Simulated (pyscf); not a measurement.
# Atom transfer: `[NH2][SiH2][Cl]` + `[H]` [doublet] -> `[NH2][SiH2]` [doublet] + `[ClH]`

Gas phase, doublet surface, charge 0. Bonds broken: Si2–Cl3. Bonds formed: Cl3–H8. Single points on ωB97X-D3(BJ)/def2-SVP structures (PySCF, gas phase).

Transition state (Å):

```xyz
8

N     -0.0881     0.3445    -1.1591
Si    -0.1621    -0.7885     0.1392
Cl    -0.4013     0.1753     2.3603
H      0.7408     0.9159    -1.2893
H     -0.9233     0.8461    -1.4444
H      1.1099    -1.5646     0.1747
H     -1.3577    -1.6581    -0.0500
H     -0.5479     0.7176     3.7422
```

One imaginary mode, 720i cm⁻¹; descent along it reached the two sides named.

| bond | change | reactant side (Å) | saddle | product side |
|---|---|---|---|---|
| Si2–Cl3 | breaks | 2.084 | 2.433 | 3.4 |
| Cl3–H8 | forms | 3.6 | 1.492 | 1.296 |

Electronic energies relative to the separated reactants (kcal/mol):

| level | barrier | reaction energy | reverse barrier |
|---|---|---|---|
| ωB97X-D3(BJ)/def2-TZVP | 25.0 | +12.4 | 12.5 |
| PBE/def2-TZVP | 12.5 | +6.4 | 6.1 |
| r²SCAN/def2-TZVP | 14.9 | +7.4 | 7.5 |
| B3LYP-D3(BJ)/def2-TZVP | 15.8 | +6.5 | 9.3 |
| PBE0-D3(BJ)/def2-TZVP | 18.0 | +9.1 | 8.8 |
| M06-2X/def2-TZVP | 23.2 | +10.4 | 12.9 |
| ωB97M-D3(BJ)/def2-TZVP | 23.4 | +10.3 | 13.1 |
| HF/def2-TZVP | 39.6 | +13.2 | 26.4 |

With ωB97M-D3(BJ)/def2-TZVP energies and thermal terms (ideal gas, 1 atm, RRHO with modes under 100 cm⁻¹ raised to 100, one conformer, R ln 2 for chiral ones without a mode under 150 cm⁻¹), in kcal/mol:

```csv
T (K),ΔH‡,ΔG‡,ΔH,ΔG
298,23.1,29.4,+12.0,+9.0
600,22.7,35.9,+11.3,+6.1
900,22.4,42.6,+10.5,+3.7
1200,22.1,49.3,+9.6,+1.6
```

The same reactants have a lower exit, to H₂N–SiH•–Cl + H₂ (barrier +5.2 kcal/mol at ωB97M-D3(BJ)/def2-TZVP, against +23.4 kcal/mol here). Another saddle between the same species, by other bonds, lies lower (15.5 kcal/mol against 23.4 kcal/mol at ωB97M-D3(BJ)/def2-TZVP). The angle at the transferred Cl is 178°.
